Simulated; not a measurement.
in.yaml

```yaml
crystal:
  periodic: [false, false, false]
  atoms:
    - {symbol: Ge, position_ang: [0.000000, 0.000000, 0.000000]}
    - {symbol: Ga, position_ang: [0.000000, 0.000000, 3.343000]}
basis:
  gaussian: {orbitals: cc-pVDZ}
correlation: {method: fic_mrcisd_q, electrons: outside_noble_gas, active_space: {window: {electrons: 5, orbitals: 5}}}
magnetization: {spin_polarized: true, initial_magnetization: 3}
```

```sh
$ dft run in.yaml --threads 1 --pin off --events-out ev --progress --plain --max-ram 2393MiB
```

(1) How does this run end?

Results:

(1) Refused. The input was made wrong on purpose (active space on unrestricted orbitals), so the run isn't a sound calculation of what was asked.
```
Error: invalid value for `correlation.active_space`: it starts from restricted Hartree–Fock orbitals; set hamiltonian.xc: hf without magnetization.spin_polarized
```

Time and hardware: the calculation behind this (2 atoms in its input) lasted 0.03 s of wall time on one thread of Arm Neoverse V2. The host was shared, so the time is rough. The program was a development build.
